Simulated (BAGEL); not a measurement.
# C2H4FNO (SMILES NC1(F)CO1): PBE0/6-31G(d) (density fitting with qzvpp-jkfit, spherical functions)

Aim: the energy change on altering one bond length of C2H4FNO at PBE0/6-31G* (density fitting with qzvpp-jkfit, spherical functions), from 2 runs. 

The calculation is run with BAGEL 1.2.2.

## (1) Starting point

C2H4FNO: 9 atoms, total charge 0, spin state singlet. As SMILES, `NC1(F)CO1`. The coordinates come from a PBE0-D4/def2-TZVP relaxation.

Bond lengths: N1–C2 1.403 Å, C2–F3 1.355 Å, C2–C4 1.459 Å, C2–O5 1.368 Å, C4–O5 1.451 Å, N1–H6 1.010 Å, N1–H7 1.009 Å, C4–H8 1.087 Å, C4–H9 1.086 Å. Some angles: N1–C2–F3 109.3°, N1–C2–C4 129.1°, N1–C2–O5 116.5°, F3–C2–C4 116.3°, F3–C2–O5 115.5°, C4–C2–O5 61.7°, C2–C4–O5 56.1°, C2–O5–C4 62.3°, C2–N1–H6 112.2°, C2–N1–H7 111.3°.

## (2) The energy at PBE0/6-31G(d) (density fitting with qzvpp-jkfit, spherical functions)

Contents of job.json:

```json
{ "bagel" : [

{
  "title" : "molecule",
  "basis" : "6-31gs.json",
  "df_basis" : "qzvpp-jkfit",
  "angstrom" : true,
  "geometry" : [
    { "atom" : "N", "xyz" : [      -0.275500,       1.234500,       0.644100 ] },
    { "atom" : "C", "xyz" : [       0.424000,       0.227000,      -0.036500 ] },
    { "atom" : "F", "xyz" : [       1.739500,       0.303100,       0.279000 ] },
    { "atom" : "C", "xyz" : [      -0.054500,      -1.069100,      -0.506300 ] },
    { "atom" : "O", "xyz" : [       0.144700,       0.081800,      -1.367600 ] },
    { "atom" : "H", "xyz" : [      -0.209800,       1.133000,       1.647300 ] },
    { "atom" : "H", "xyz" : [      -1.240500,       1.274000,       0.351000 ] },
    { "atom" : "H", "xyz" : [      -1.093500,      -1.353900,      -0.363500 ] },
    { "atom" : "H", "xyz" : [       0.653900,      -1.876800,      -0.664800 ] }
  ]
},

{ "title" : "ks", "xc_func" : "pbe0" },

{ "title" : "print", "file" : "orbitals.molden", "orbitals" : true }

]}
```

The basis set 6-31G* is read from a file made from the Basis Set Exchange's data (not shown).

Started as:

```bash
$ BAGEL_NUM_THREADS=1 BAGEL job.json > job.out
```

The log of the run:

```text
* using 1 threads per process

  ===============================================================
  ===============================================================

  *** Geometry ***

  { "atom" : "N", "xyz" : [     -0.520620,      2.332867,      1.217173 ] },
  { "atom" : "C", "xyz" : [      0.801244,      0.428968,     -0.068975 ] },
  { "atom" : "F", "xyz" : [      3.287179,      0.572776,      0.527234 ] },
  { "atom" : "C", "xyz" : [     -0.102990,     -2.020306,     -0.956768 ] },
  { "atom" : "O", "xyz" : [      0.273443,      0.154580,     -2.584389 ] },
  { "atom" : "H", "xyz" : [     -0.396465,      2.141060,      3.112946 ] },
  { "atom" : "H", "xyz" : [     -2.344205,      2.407511,      0.663294 ] },
  { "atom" : "H", "xyz" : [     -2.066416,     -2.558500,     -0.686915 ] },
  { "atom" : "H", "xyz" : [      1.235692,     -3.546638,     -1.256290 ] },

  Number of auxiliary basis functions:      453

  Since a DF basis is specified, we compute 2- and 3-index integrals:
    o Being stored without compression. Storage requirement is 0.022 GB

  Number of basis functions:       78
  Number of electrons      :       40

    * METHOD: MOLECULE                             0.21

  *** Kohn-Sham DFT ***

    * Removing 18520 points whose weight is below 1.00e-10
    * Grid points: 115634

  === Nuclear Repulsion ===
   189.1234960813

       - DIIS with orbital gradients will be used.

  === KS iteration (pbe0 / 6-31gs.json) ===
      0       -271.43328495          0.15658207           0.31
      1       -239.63588117          0.19774125           0.29
      2       -250.80351236          0.19948672           0.30
      3       -297.41850338          0.12574208           0.30
      4       -301.19861389          0.11987786           0.29
      5       -307.44304329          0.03715191           0.29
      6       -307.75073606          0.02657431           0.29
      7       -307.97097109          0.01496075           0.29
      8       -308.04826672          0.00507227           0.30
      9       -308.05611501          0.00175969           0.30
     10       -308.05708784          0.00030568           0.29
     11       -308.05712267          0.00007463           0.29
     12       -308.05712468          0.00002391           0.29
     13       -308.05712490          0.00000475           0.29
     14       -308.05712491          0.00000171           0.29
     15       -308.05712491          0.00000054           0.30
     16       -308.05712491          0.00000029           0.30
     17       -308.05712491          0.00000010           0.30
     18       -308.05712491          0.00000005           0.30
     19       -308.05712491          0.00000001           0.29
     20       -308.05712491          0.00000000           0.29
    * SCF iteration converged.

    * Permanent dipole moment:
           (    0.903323,     0.623230,    -0.793868) a.u.

    * METHOD: KS                                   6.83

    * METHOD: PRINT                                0.02

  ===============================================================
```

It took 7.2 s on 1 thread of Arm Neoverse V1, shared host; peak memory 0.42 GiB.

## (3) The distorted shape at the same level

Contents of calc.json:

```json
{ "bagel" : [

{
  "title" : "molecule",
  "basis" : "6-31gs.json",
  "df_basis" : "qzvpp-jkfit",
  "angstrom" : true,
  "geometry" : [
    { "atom" : "N", "xyz" : [    0.971254,    1.576247,    0.472746 ] },
    { "atom" : "C", "xyz" : [    1.670754,    0.568747,   -0.207854 ] },
    { "atom" : "F", "xyz" : [    2.986254,    0.644847,    0.107646 ] },
    { "atom" : "C", "xyz" : [    1.192254,   -0.727353,   -0.677654 ] },
    { "atom" : "O", "xyz" : [    1.391454,    0.423547,   -1.538954 ] },
    { "atom" : "H", "xyz" : [    1.036954,    1.474747,    1.475946 ] },
    { "atom" : "H", "xyz" : [    0.006254,    1.615747,    0.179646 ] },
    { "atom" : "H", "xyz" : [   -1.093500,   -1.353900,   -0.363500 ] },
    { "atom" : "H", "xyz" : [    1.900654,   -1.535053,   -0.836154 ] }
  ]
},
{
  "title" : "ks",
  "xc_func" : "pbe0"
},
{
  "title" : "print",
  "file" : "orbitals.molden",
  "orbitals" : true
}

]}
```

The basis set 6-31G* is read from a file made from the Basis Set Exchange's data (not shown).

Started as:

```bash
$ BAGEL_NUM_THREADS=1 BAGEL calc.json > calc.out
```

The log of the run:

```text
* using 1 threads per process

  ===============================================================
  ===============================================================

  *** Geometry ***

  { "atom" : "N", "xyz" : [      1.835404,      2.978675,      0.893360 ] },
  { "atom" : "C", "xyz" : [      3.157267,      1.074776,     -0.392787 ] },
  { "atom" : "F", "xyz" : [      5.643202,      1.218584,      0.203421 ] },
  { "atom" : "C", "xyz" : [      2.253034,     -1.374498,     -1.280580 ] },
  { "atom" : "O", "xyz" : [      2.629467,      0.800388,     -2.908202 ] },
  { "atom" : "H", "xyz" : [      1.959559,      2.786868,      2.789134 ] },
  { "atom" : "H", "xyz" : [      0.011818,      3.053319,      0.339482 ] },
  { "atom" : "H", "xyz" : [     -2.066416,     -2.558500,     -0.686915 ] },
  { "atom" : "H", "xyz" : [      3.591716,     -2.900830,     -1.580102 ] },

  Number of auxiliary basis functions:      453

  Since a DF basis is specified, we compute 2- and 3-index integrals:
    o Being stored without compression. Storage requirement is 0.022 GB

  Number of basis functions:       78
  Number of electrons      :       40

    * METHOD: MOLECULE                             0.21

  *** Kohn-Sham DFT ***

    * Removing 17355 points whose weight is below 1.00e-10
    * Grid points: 116799

  === Nuclear Repulsion ===
   185.5362951829

       - DIIS with orbital gradients will be used.

  === KS iteration (pbe0 / 6-31gs.json) ===
      0       -271.77826514          0.15542856           0.32
      1       -239.49330254          0.18105760           0.29
      2       -251.48388996          0.19613426           0.30
      3       -298.91011732          0.12234040           0.30
      4       -299.39076710          0.13017644           0.30
      5       -304.07493039          0.08091361           0.30
      6       -304.26561581          0.08556638           0.29
      7       -294.13510525          0.14070935           0.30
      8       -307.60018040          0.02484037           0.30
      9       -307.43907823          0.02859530           0.30
     10       -307.84739911          0.00689386           0.30
     11       -307.86931586          0.00338389           0.30
     12       -307.87675299          0.00150814           0.30
     13       -307.87806454          0.00029969           0.29
     14       -307.87809772          0.00009494           0.30
     15       -307.87810166          0.00003729           0.30
     16       -307.87810243          0.00001437           0.29
     17       -307.87810237          0.00001543           0.29
     18       -307.87810251          0.00000295           0.29
     19       -307.87810251          0.00000146           0.29
     20       -307.87810251          0.00000071           0.29
     21       -307.87810252          0.00000025           0.29
     22       -307.87810252          0.00000012           0.30
     23       -307.87810252          0.00000004           0.31
     24       -307.87810252          0.00000002           0.30
     25       -307.87810252          0.00000001           0.30
     26       -307.87810252          0.00000001           0.31
    * SCF iteration converged.

    * Permanent dipole moment:
           (    0.244825,     0.255671,    -0.659684) a.u.

    * METHOD: KS                                   8.68

    * METHOD: PRINT                                0.02

  ===============================================================
```

Wall time 9.3 s (1 thread of Arm Neoverse V1, shared host); peak memory 0.43 GiB.

## (4) What came out

At PBE0/6-31G* (density fitting with qzvpp-jkfit, spherical functions):

```
                                                         quantity          value
                                        first shape: total energy  -308.05712 Eh
                                       first shape: dipole moment         3.44 D
                                         first shape: HOMO energy       -7.29 eV
                                         first shape: LUMO energy        2.56 eV
                                       first shape: HOMO–LUMO gap        9.85 eV
                                    distorted shape: total energy  -307.87810 Eh
                                   distorted shape: dipole moment         1.90 D
                                     distorted shape: HOMO energy       -7.23 eV
                                     distorted shape: LUMO energy       -3.26 eV
                                   distorted shape: HOMO–LUMO gap        3.97 eV
energy change with the C4–H8 bond stretched from 1.087 to 2.391 Å       4.871 eV
```

One bond (distorted shape) is far stretched, which a spin-restricted single reference describes badly; a broken-symmetry solution may lie lower. With the C4–H8 bond stretched from 1.087 to 2.391 Å the energy rises by 4.87 eV (112 kcal/mol). The first shape isn't relaxed at this level, so the change isn't measured from a minimum. A restricted reference can't describe the breaking bond well at this length.
